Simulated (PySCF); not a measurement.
# C4H6, SMILES `C(#CC)C` (charge 0, multiplicity 1)

All values below come from PySCF 2.14.0 with B3LYP-D3(BJ)/def2-TZVP.

| Quantity | Value |
|---|---|
| HOMO | -6.91 eV |
| dipole moment | 0.00 D |
| LUMO | 1.06 eV |
| HOMO–LUMO gap | 7.97 eV |
| total energy | -4246.42 eV |
| cost | roughly 30 core-seconds |

Bonded distances (Å): C1–C2 1.456, C1–H5 1.092, C1–H6 1.092, C1–H7 1.092, C2–C3 1.201, C3–C4 1.456, C4–H8 1.092, C4–H9 1.092, C4–H10 1.092. Angles (°): C2–C1–H5 111.1, C2–C1–H6 111.1, C2–C1–H7 111.1, H5–C1–H6 107.8, H5–C1–H7 107.8, H6–C1–H7 107.8, C1–C2–C3 180.0, C2–C3–C4 180.0, C3–C4–H8 111.1, C3–C4–H9 111.1, C3–C4–H10 111.1, H8–C4–H9 107.8, H8–C4–H10 107.8, H9–C4–H10 107.8.
